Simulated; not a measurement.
Input file:

```yaml
crystal:
  periodic: [false, false, false]
  atoms:
    - {symbol: Ge, position_ang: [0.000000, -0.325890, 0.000000]}
    - {symbol: F, position_ang: [0.000000, 0.623017, -1.456249]}
    - {symbol: F, position_ang: [0.000000, 0.623017, 1.456249]}
basis:
  gaussian: {orbitals: def2-SVP}
magnetization: {spin_polarized: true, initial_magnetization: 2}
correlation: {method: mp2, electrons: outside_noble_gas}
```

```sh
$ dft run in.yaml --threads 1 --pin off --events-out ev --progress --plain --max-ram 2393MiB
```

Output:

```
571 factors; integrals over basis functions are off by at most 4.9e-4 eV
mean field evaluation 1: about -61870.3733 eV, gradient 2.3e1 eV
mean field evaluation 2: about -61870.3959 eV, gradient 2.3e1 eV
mean field evaluation 4: about -61872.7786 eV, gradient 2.4e0 eV
mean field evaluation 8: about -61872.8785 eV, gradient 3.1e-1 eV
mean field evaluation 16: about -61872.8806 eV, gradient 2.1e-6 eV
mean field -61872.88063604 eV, -2273.7864244295 hartree, gradient 2.1e-6 eV, S^2 2.006427; 0 other end points of the search recorded, 0 dependent functions left out
16 core orbitals not correlated: weight in the atoms' cores, before any rotation towards them, 0.953 or more for the frozen orbitals, at most 0.046 for the correlated occupied ones
reference -61872.88063604 eV, -2273.7864244295 hartree; 10, 8 occupied and 34, 36 virtual orbitals, 571 factors
second order -11.74942627 eV of doubles, -0.00000000 eV of singles
Total energy: -61884.63006231 eV, -2274.2182078810 hartree
```

Ran on 1 thread of Arm Neoverse V2, shared host: 0.69 s wall, 0.11 GiB peak host memory.
